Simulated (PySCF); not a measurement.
# One shape, several levels: quartet AlO

We compute a comparison of 6 runs (UHF/STO-3G, UHF/3-21G, UB3LYP/6-31G*, U-wB97X/def2-TZVPPD, UCAM-B3LYP/def2-TZVPPD, UPBE0/def2-TZVPPD) of quartet AlO. The job is set up through a Python script.

Program for the calculation: PySCF 2.14.0.

2 further runs of the same task are left out: 2 set aside as unsound or not needed.

### Step 1. The structure to begin with

AlO has 2 atoms, charge 0, and is taken as a quartet. As SMILES of the parent species, `[O]=[Al]`. Geometry: a GFN2-xTB relaxation, a rough one for these elements and not checked as a minimum. That shape belongs to the parent species and isn't relaxed for this state.

Bond lengths: O1–Al2 1.570 Å.

### Step 2. The energy at UHF/STO-3G (run 1)

The input, mol.xyz:

```xyz
2

O      0.000000     0.000000     0.000000
Al     0.000000     0.000000     1.570050
```

The input, job.py:

```python
from pyscf import gto, scf

mol = gto.Mole()
mol.atom = 'mol.xyz'
mol.max_memory = 1860
mol.basis = 'sto-3g'
mol.spin = 3
mol.charge = 0
mol.verbose = 4
mol.build()

mf = scf.UHF(mol)
mf.conv_tol = 1e-10
mf.kernel()
if not mf.converged:
    mf = mf.newton().run(mf.mo_coeff, mf.mo_occ)

e_final = mf.e_tot
print('E = %.10f Eh' % e_final)
```

On the command line:

```console
$ OMP_NUM_THREADS=1 python job.py
```

The log of the run:

```text
PySCF version 2.14.0

[... 35 lines left out ...]
[... the frontier-level lines of each cycle are left out ...]
[... 1 line left out ...]
[... 1 line left out ...]
[... 54 lines left out ...]
converged SCF energy = -312.641310748737  <S^2> = 3.754345  2S+1 = 4.0021719
E = -312.6413107487 Eh
```

Run time: 0.64 s. Hardware: 1 thread of Arm Neoverse V1, shared host; peak memory 0.099 GiB.

### Step 3. The energy at UHF/3-21G (run 2)

The input, input.xyz:

```xyz
2

O      0.000000     0.000000     0.000000
Al     0.000000     0.000000     1.570050
```

The input, run.py:

```python
from pyscf import gto, scf

mol = gto.Mole()
mol.atom = 'input.xyz'
mol.charge = 0
mol.basis = '3-21g'
mol.spin = 3
mol.max_memory = 1860
mol.verbose = 3
mol.build()

mf = scf.UHF(mol)
mf.conv_tol = 1e-10
mf.kernel()
if not mf.converged:
    mf = mf.newton().run(mf.mo_coeff, mf.mo_occ)

e_final = mf.e_tot
print(f'total energy: {e_final:.8f} hartree')
```

On the command line:

```console
$ OMP_NUM_THREADS=1 python run.py
```

The log of the run:

```text
WARN: HOMO 0.0365978546357907 >= LUMO -0.492040850744047

converged SCF energy = -314.913439828549  <S^2> = 3.7522483  2S+1 = 4.001124
total energy: -314.91343983 hartree
```

Run time: 0.66 s. Hardware: 1 thread of Arm Neoverse V1, shared host; peak memory 0.1 GiB.

Run 3 isn't shown in full; the table further down has it.

### Step 4. A single-point energy at U-wB97X/def2-TZVPPD (run 4)

The input, job.py:

```python
from pyscf import gto, dft

molecule = gto.Mole()
molecule.atom = 'O 0.000000 0.000000 0.000000; Al 0.000000 0.000000 1.570050'
molecule.max_memory = 1860
molecule.spin = 3
molecule.verbose = 3
molecule.basis = 'def2-tzvppd'
molecule.build()

calc0 = dft.UKS(molecule, xc='wb97x')
calc0.grids.level = 5
calc0.conv_tol = 1e-10
calc0.kernel()
if not calc0.converged:
    calc0 = calc0.newton().run(calc0.mo_coeff, calc0.mo_occ)

energy = calc0.e_tot
print('Final energy', energy)
```

On the command line:

```console
$ OMP_NUM_THREADS=1 python job.py
```

The log of the run:

```text
WARN: HOMO 0.000942073509374684 >= LUMO -0.490506539963711

converged SCF energy = -317.463922927897  <S^2> = 3.7543861  2S+1 = 4.0021924
Final energy -317.4639229278968
```

Wall time 22 s (1 thread of Arm Neoverse V1, shared host); peak memory 0.41 GiB.

Run 5 isn't shown in full; the table further down has it.

### Step 5. A single-point energy at UPBE0/def2-TZVPPD (run 6)

The input, run.py:

```python
from pyscf import gto, dft

mol = gto.M(
    atom=[
    ('O', (0.000000, 0.000000, 0.000000)),
    ('Al', (0.000000, 0.000000, 1.570050)),
],
    verbose=3,
    max_memory=1860,
    spin=3,
    basis='def2-tzvppd',
    charge=0,
)

calc0 = dft.UKS(mol, xc='pbe0')
calc0.grids.level = 5
calc0.conv_tol = 1e-10
calc0.kernel()
if not calc0.converged:
    calc0 = calc0.newton().run(calc0.mo_coeff, calc0.mo_occ)

e_final = calc0.e_tot
print(f'total energy: {e_final:.8f} hartree')
```

On the command line:

```console
$ OMP_NUM_THREADS=1 python run.py
```

The log of the run:

```text
WARN: HOMO -0.0489644968479712 >= LUMO -0.456097636298919

WARN: HOMO -0.158400856399048 >= LUMO -0.174142380692449

WARN: HOMO -0.151379132454124 >= LUMO -0.227329341424429

WARN: HOMO -0.144763759760956 >= LUMO -0.205535625562867

WARN: HOMO -0.146004372865825 >= LUMO -0.205343599994457

WARN: HOMO -0.146498294014528 >= LUMO -0.20507660692234

WARN: HOMO -0.146704627378149 >= LUMO -0.204595846753797

WARN: HOMO -0.147221904201963 >= LUMO -0.204206058398263

WARN: HOMO -0.146721158830715 >= LUMO -0.20449536925269

WARN: HOMO -0.146712210055419 >= LUMO -0.204533273606906

WARN: HOMO -0.14671510691786 >= LUMO -0.20453044641603

WARN: HOMO -0.146707601258925 >= LUMO -0.204536377025455

WARN: HOMO -0.146709463878061 >= LUMO -0.204535449728134

WARN: HOMO -0.146708990927841 >= LUMO -0.204535418954961

converged SCF energy = -317.310918512492  <S^2> = 3.7531313  2S+1 = 4.0015654
total energy: -317.31091851 hartree
```

Run time: 12 s. Hardware: 1 thread of Arm Neoverse V1, shared host; peak memory 0.41 GiB.

### Step 6. The series

```csv
run,level,integration grid,energy (Eh),dipole moment (D),HOMO energy (eV),LUMO energy (eV),wall time
1,UHF/STO-3G,–,-312.641311,2.43,-0.24,7.17,0.64 s
2,UHF/3-21G,–,-314.913440,2.41,-6.02,-0.45,0.66 s
3,UB3LYP/6-31G* (spherical functions),5,-317.441369,1.42,-3.28,–,3.9 s
4,U-wB97X/def2-TZVPPD,5,-317.463923,0.91,-5.90,-3.24,22 s
5,UCAM-B3LYP/def2-TZVPPD,5,-317.482222,1.00,-5.01,-4.47,19 s
6,UPBE0/def2-TZVPPD,5,-317.310919,0.91,-3.99,–,12 s
```

### Step 7. Summary of results

```
                                 quantity          value
                      run 6: total energy  -317.31092 Eh
                     run 6: dipole moment         0.91 D
run 6: HOMO energy (highest over α and β)       -3.99 eV
                              run 6: ⟨S²⟩          3.753
```

The dipole moment (its size) runs from 0.91 D (UPBE0/def2-TZVPPD) to 2.43 D (UHF/STO-3G). The two ends differ in method and basis. Totals of different functionals can't be ranked against each other. In run 1 the basis is minimal, so the values are rough. All runs together took 58 s, the longest 22 s.
